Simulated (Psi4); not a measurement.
# Si2NH6 (SMILES [SiH2]N[SiH3]): U-wB97X/cc-pVDZ

Aim: the vertical doublet–quartet gap of Si2NH6 at U-wB97X/cc-pVDZ, from 2 runs. 

Program for the calculation: Psi4 1.11.

3 further runs of the same task are left out: 3 set aside as unsound or not needed. Runs told in other sessions of the task aren't counted.

## (1) The system as given

Si2NH6: 9 atoms, total charge 0, spin state doublet. SMILES: `[SiH2]N[SiH3]`. The shape is that of a PBE0-D4/def2-TZVP optimisation. This is one conformer, not always the lowest.

Bond lengths: Si1–N2 1.730 Å, N2–Si3 1.731 Å, Si1–H4 1.491 Å, Si1–H5 1.494 Å, N2–H6 1.011 Å, Si3–H7 1.488 Å, Si3–H8 1.483 Å, Si3–H9 1.488 Å. Some angles: Si1–N2–Si3 128.1°, Si1–N2–H6 115.1°, Si3–N2–H6 116.2°, N2–Si1–H4 107.7°, N2–Si1–H5 108.7°, N2–Si3–H7 111.1°, N2–Si3–H8 107.0°, N2–Si3–H9 112.0°, H4–Si1–H5 110.7°, H7–Si3–H8 109.8°.

## (2) Energy and forces at U-wB97X/cc-pVDZ

job.in reads:

```
memory 2200 MB

molecule mol {
  0 2
  Si    -1.200900     0.925300    -0.948400
  N      0.196900     0.625800     0.025200
  Si     0.611700    -0.820500     0.880200
  H     -1.616500    -0.372000    -1.554500
  H     -0.842900     1.913400    -2.010900
  H      0.764100     1.439300     0.222200
  H      1.982600    -1.276500     0.525400
  H     -0.378200    -1.853400     0.488500
  H      0.571600    -0.627700     2.355400
  units angstrom
  symmetry c1
  no_reorient
  no_com
}

set globals {
  reference            uks
  puream               true
  e_convergence        1e-09
  d_convergence        1e-08
  scf_type             pk
  dft_radial_points    99
  dft_spherical_points 590
  maxiter              100
}

e_tot, wfn = gradient("wb97x/cc-pVDZ", return_wfn=True)
print_variables()
```

Launch:

```sh
$ psi4 -i job.in -o job.out -n 1
```

job.out:

```text
[...]
  Running in c1 symmetry.
[...]
  Nuclear repulsion =  147.533691464414431
[...]
  Multiplicity = 2
[...]
  Nalpha       = 21
  Nbeta        = 20
[...]
    Number of basis functions: 80
[...]
   @UKS iter   1:  -637.14191577135762   -5.25445e-01   6.95332e-03 ADIIS/DIIS
[...]
   @UKS iter  13:  -637.28587635321151   -1.70530e-12   2.93167e-09 DIIS
[...]
   @S^2 Observed:                7.528050799E-01
[...]
  @UKS Final Energy:  -637.28587635321151
   => Energetics <=
    Nuclear Repulsion Energy =            147.5336914644144315
    One-Electron Energy =               -1173.7011077139115969
    Two-Electron Energy =                 426.5965500634156342
    DFT Exchange-Correlation Energy =     -37.7150101671300249
    Empirical Dispersion Energy =           0.0000000000000000
    VV10 Nonlocal Energy =                  0.0000000000000000
    Total Energy =                       -637.2858763532115063
  UHF NO Occupations:
  HONO-2 :   19  A 1.9998118
  HONO-1 :   20  A 1.9989098
[...]
 Multipole Moments:
 ------------------------------------------------------------------------------------
     Multipole            Electronic (a.u.)      Nuclear  (a.u.)        Total (a.u.)
 ------------------------------------------------------------------------------------
 L = 1.  Multiply by 2.5417464519 to convert [e a0] to [Debye]
 Dipole X            :         12.3927589          -12.0749720            0.3177869
 Dipole Y            :         -9.3651935            9.5826122            0.2174187
 Dipole Z            :          1.5878480           -1.4216410            0.1662070
 Magnitude           :                                                    0.4193855
[...]
  -Total Gradient:
     Atom            X                  Y                   Z
    ------   -----------------  -----------------  -----------------
       1        0.012180454835    -0.004229190002     0.004058228519
       2       -0.004525903835    -0.004926964706     0.000796722164
       3       -0.003687667019     0.009325549649    -0.006290699994
       4        0.001067099156     0.003478483437     0.001742556607
       5       -0.001018545822    -0.002451129868     0.002845153368
       6       -0.003297150641    -0.004659176079    -0.001267178089
       7       -0.003555473138     0.001296661448     0.000980985671
       8        0.002591327091     0.002829130141     0.000987128489
       9        0.000255286981    -0.000402258156    -0.003854527947
[...]
```

It took 63 s on 1 thread of Intel Xeon Platinum 8488C (Sapphire Rapids), shared host; peak memory 1.5 GiB.

## (3) The quartet

job.json reads:

```json
{
 "schema_name": "qcschema_input",
 "schema_version": 1,
 "molecule": {
  "schema_name": "qcschema_molecule",
  "schema_version": 2,
  "symbols": ["Si", "N", "Si", "H", "H", "H", "H", "H", "H"],
  "geometry": [-2.2693721, 1.74856358, -1.79221626, 0.37208707, 1.18259061, 0.0476211, 1.15594547, -1.55052029, 1.66333693, -3.05474228, -0.70297812, -2.93757926, -1.59285015, 3.61580197, -3.80005026, 1.44393973, 2.71988281, 0.41989714, 3.74657101, -2.4122354, 0.99286211, -0.71469442, -3.5024184, 0.92313121, 1.08016745, -1.18618109, 4.45106091],
  "molecular_charge": 0,
  "molecular_multiplicity": 4,
  "fix_symmetry": "c1",
  "fix_com": true,
  "fix_orientation": true
 },
 "driver": "gradient",
 "model": {
  "method": "wb97x",
  "basis": "cc-pVDZ"
 },
 "keywords": {
  "reference": "uks",
  "puream": true,
  "e_convergence": 1e-09,
  "d_convergence": 1e-08,
  "scf_type": "pk",
  "dft_radial_points": 99,
  "dft_spherical_points": 590,
  "maxiter": 100,
  "scf_properties": ["LOWDIN_CHARGES", "MAYER_INDICES", "MULLIKEN_CHARGES"]
 }
}
```

Launch:

```sh
$ psi4 --qcschema job.json -n 1 --memory 2200MB
```

stdout:

```text
[...]
  Running in c1 symmetry.
[...]
  Nuclear repulsion =  147.533691585617134
[...]
  Multiplicity = 4
[...]
  Nalpha       = 22
  Nbeta        = 19
[...]
    Number of basis functions: 80
[...]
   @UKS iter   1:  -636.85766329784997   -2.41192e-01   6.81545e-03 DIIS/ADIIS
[...]
   @UKS iter  19:  -637.03308942638637   -1.13687e-11   6.73239e-09 DIIS
[...]
   @S^2 Observed:                3.758130338E+00
[...]
  @UKS Final Energy:  -637.03308942638637
   => Energetics <=
    Nuclear Repulsion Energy =            147.5336915856171345
    One-Electron Energy =               -1172.3268627525912962
    Two-Electron Energy =                 425.4290837533847025
    DFT Exchange-Correlation Energy =     -37.6690020127968950
    Empirical Dispersion Energy =           0.0000000000000000
    VV10 Nonlocal Energy =                  0.0000000000000000
    Total Energy =                       -637.0330894263863684
  UHF NO Occupations:
  HONO-2 :   20  A 1.0000000
  HONO-1 :   21  A 1.0000000
[...]
 Multipole Moments:
 ------------------------------------------------------------------------------------
     Multipole            Electronic (a.u.)      Nuclear  (a.u.)        Total (a.u.)
 ------------------------------------------------------------------------------------
 L = 1.  Multiply by 2.5417464519 to convert [e a0] to [Debye]
 Dipole X            :         12.4363232          -12.0749720            0.3613512
 Dipole Y            :         -9.3883524            9.5826121            0.1942597
 Dipole Z            :          1.5872547           -1.4216411            0.1656137
 Magnitude           :                                                    0.4424245
[...]
  -Total Gradient:
     Atom            X                  Y                   Z
    ------   -----------------  -----------------  -----------------
       1        0.087446744560    -0.018175719824     0.060997136046
       2       -0.035407885412    -0.008342698576    -0.019730811065
       3       -0.020236759449     0.068533591735    -0.031253310263
       4       -0.000165634724     0.001627169331    -0.001556576332
       5       -0.004041748811    -0.000578598964    -0.001012701264
       6       -0.027425171973    -0.033032725718    -0.008530200176
       7       -0.003836264998    -0.002027976105     0.001973718988
       8        0.002868345474    -0.001172629663     0.002253798167
       9        0.000841994235    -0.006635393880    -0.003077246696
[...]
```

Wall time 73 s (1 thread of Intel Xeon Platinum 8488C (Sapphire Rapids), shared host); peak memory 1.5 GiB.

## (4) Summary of results

Level: U-wB97X/cc-pVDZ.

```
                                        quantity          value
                           doublet: total energy  -637.28588 Eh
                          doublet: dipole moment         1.07 D
     doublet: HOMO energy (highest over α and β)       -7.55 eV
      doublet: LUMO energy (lowest over α and β)       -0.28 eV
                                   doublet: ⟨S²⟩          0.753
               doublet: largest force on an atom     0.695 eV/Å
                           quartet: total energy  -637.03309 Eh
                          quartet: dipole moment         1.12 D
     quartet: HOMO energy (highest over α and β)       -3.36 eV
                                   quartet: ⟨S²⟩          3.758
               quartet: largest force on an atom     5.562 eV/Å
vertical energy of the quartet above the doublet       6.879 eV
```

In words: At this shape the quartet lies 6.88 eV (159 kcal/mol) above the doublet. The largest force (doublet) is 0.70 eV/Å: the shape isn't a stationary point for this species at this level. With no_com the log's rotational constants are taken about the origin, not the centre of mass, so they aren't the molecule's. Mulliken charges (quartet) run from -0.04 on Si1 to +0.09 on N2; they depend strongly on the basis.
